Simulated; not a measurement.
## 1T (CdI2-type) TiSe₂ (undistorted form, which takes a superstructure on cooling): enthalpy of formation by level of theory

No measured value is used here.

```csv
level (code),value (eV/atom)
LDA,-1.162
PBE,-1.126
RPBE,-1.078
PBEsol-D3(BJ),-1.135
HSE06,-1.292
PBE0,-1.290
Hartree–Fock,-1.752
```

LDA: LDA has no dispersion term either, though it tends to give short spacings of layers, chains or molecules. LDA, PBEsol-D3(BJ): the relaxed cell of TiSe₂ lies over 5 % below the published volume. PBEsol-D3(BJ): the cell of the trigonal selenium reference is also well below its measured volume, with the chains pulled too close together. PBE, RPBE, HSE06, PBE0, Hartree–Fock: the cell comes from a level without a dispersion term, which matters for the spacing of layers, chains or molecules. PBE, RPBE, HSE06, PBE0, Hartree–Fock: the relaxed cell of this layered solid lies over 5 % above the published volume, most of all under RPBE and Hartree–Fock, where the layers drift apart. RPBE, PBE0, Hartree–Fock: trigonal selenium, which serves as reference beside hcp titanium, has a cell well above its measured volume. HSE06, PBE0, Hartree–Fock: exact exchange on metals, such as the titanium reference, is sensitive to the k mesh and can open a false gap. Hartree–Fock: this level also favours magnetic moments in 3d metals, and a titanium reference without them lies too high in energy, which makes the enthalpy of formation too negative. HSE06: the run warned that the count of filled bands differs between k points. Each level is taken at its own relaxed cell. Cutoffs and k meshes differ between the levels. The program's density-functional and Hartree–Fock values are scalar-relativistic unless marked +SOC, with PAW data made under PBE.

The program is an electronic-structure code.
